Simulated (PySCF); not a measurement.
# r2SCAN/STO-3G run of CH3O− (SMILES C[O-])

What is the vertical singlet–triplet gap of CH3O− at r2SCAN/STO-3G? Input form: a Python script.

The calculation is run with PySCF 2.14.0.

**1. The system as given**

CH3O−: 5 atoms, total charge -1, spin state singlet. SMILES: `C[O-]`. Geometry: relaxed at PBE0-D4/def2-TZVPD.

Bond lengths: C1–O2 1.328 Å, C1–H3 1.137 Å, C1–H4 1.137 Å, C1–H5 1.137 Å. Angles: O2–C1–H3 115.8°, O2–C1–H4 115.8°, O2–C1–H5 115.8°, H3–C1–H4 102.5°, H3–C1–H5 102.5°, H4–C1–H5 102.5°.

**2. The energy at r2SCAN/STO-3G**

The input, calc.py:

```python
from pyscf import gto, dft

mol = gto.M(
    atom=[
    ('C', (0.023600, -0.019000, -0.005800)),
    ('O', (1.039000, -0.838200, -0.254900)),
    ('H', (-1.013900, -0.475800, -0.098000)),
    ('H', (-0.049300, 0.896000, -0.677200)),
    ('H', (0.000600, 0.437000, 1.035800)),
],
    charge=-1,
    max_memory=1860,
    basis='sto-3g',
    verbose=3,
)

ks = dft.RKS(mol, xc='r2scan')
ks.grids.level = 5
ks.conv_tol = 1e-10
ks.kernel()
if not ks.converged:
    ks = ks.newton().run(ks.mo_coeff, ks.mo_occ)

e_final = ks.e_tot
print('E(%s) = %.9f' % ('R2SCAN', e_final))
```

Run with:

```bash
$ OMP_NUM_THREADS=1 python calc.py
```

What it wrote:

```text
converged SCF energy = -113.310640744257
E(R2SCAN) = -113.310640744
```

Run time: 2.7 s. Hardware: 1 thread of Arm Neoverse V1, shared host; peak memory 0.17 GiB.

**3. The triplet, same level**

The input, job.py:

```python
from pyscf import gto, dft

system = gto.Mole()
system.atom = '''
C      0.044598    -0.035905    -0.010960
O      1.963425    -1.583968    -0.481691
H     -1.915993    -0.899132    -0.185193
H     -0.093163     1.693195    -1.279723
H      0.001134     0.825810     1.957378
'''
system.max_memory = 1860
system.spin = 2
system.charge = -1
system.unit = 'bohr'
system.verbose = 3
system.basis = 'sto-3g'
system.build()

mf = dft.UKS(system, xc='r2scan')
mf.conv_tol = 1e-10
mf.grids.level = 5
mf.kernel()
if not mf.converged:
    mf = mf.newton().run(mf.mo_coeff, mf.mo_occ)

etot = mf.e_tot
print('Final energy', etot)
```

Run with:

```bash
$ OMP_NUM_THREADS=1 python job.py
```

What it wrote:

```text
WARN: HOMO 0.335710316266951 >= LUMO -0.250634440645811

WARN: HOMO 0.732316579043659 >= LUMO 0.427467782531049

WARN: HOMO 0.733548799236709 >= LUMO 0.338091950584494

WARN: HOMO 0.720471378336086 >= LUMO 0.340384395238985

WARN: HOMO 0.724370384794348 >= LUMO 0.341671932988916

WARN: HOMO 0.724855528950734 >= LUMO 0.341390715813914

WARN: HOMO 0.724855928943042 >= LUMO 0.341564053874076

WARN: HOMO 0.724865643868745 >= LUMO 0.341597886152084

WARN: HOMO 0.724863508793898 >= LUMO 0.341595617196947

WARN: HOMO 0.724866076690232 >= LUMO 0.341597238443781

WARN: HOMO 0.724884165538198 >= LUMO 0.341608985192046

WARN: HOMO 0.724849653134498 >= LUMO 0.341735097817469

WARN: HOMO 0.724830950555737 >= LUMO 0.341738707337168

WARN: HOMO 0.724849065499018 >= LUMO 0.341708066866962

WARN: HOMO 0.724855068903883 >= LUMO 0.341705077457405

WARN: HOMO 0.724880709945835 >= LUMO 0.341679549482173

WARN: HOMO 0.724908561794965 >= LUMO 0.341629873657517

WARN: HOMO 0.724929153877299 >= LUMO 0.341607959313054

WARN: HOMO 0.724929730867885 >= LUMO 0.34160841944482

WARN: HOMO 0.724929923578377 >= LUMO 0.341607200841125

WARN: HOMO 0.724929730133434 >= LUMO 0.341607245557728

converged SCF energy = -112.935892968086  <S^2> = 2.0025914  2S+1 = 3.0017271
Final energy -112.93589296808582
```

It took 8.4 s on 1 thread of Arm Neoverse V1, shared host; peak memory 0.19 GiB.

**4. Outcome**

Level: r2SCAN/STO-3G.

| quantity | value |
| --- | --- |
| singlet: total energy | -113.31064 Eh |
| singlet: HOMO energy | 10.12 eV |
| singlet: LUMO energy | 20.13 eV |
| singlet: HOMO–LUMO gap | 10.01 eV |
| triplet: total energy | -112.93589 Eh |
| triplet: HOMO energy (highest over α and β) | 19.73 eV |
| triplet: ⟨S²⟩ | 2.003 |
| vertical energy of the triplet above the singlet | 10.197 eV |

**Reading.** The triplet holds its last electron at positive energy: it is probably unbound, and the gap below is then set by the finite basis. At this shape the triplet lies 10.20 eV (984 kJ/mol) above the singlet. For an anion a state so high probably lies above electron detachment. The HOMO of this anion lies above zero, so its frontier levels hang on the basis. Mulliken charges (singlet) run from -0.57 on O2 to -0.10 on H3. The HOMO (singlet) lies at positive energy, 10.12 eV, as semi-local functionals often give for anions: either the electron is unbound or self-interaction and a compact basis push the level up; values depend on the basis. 
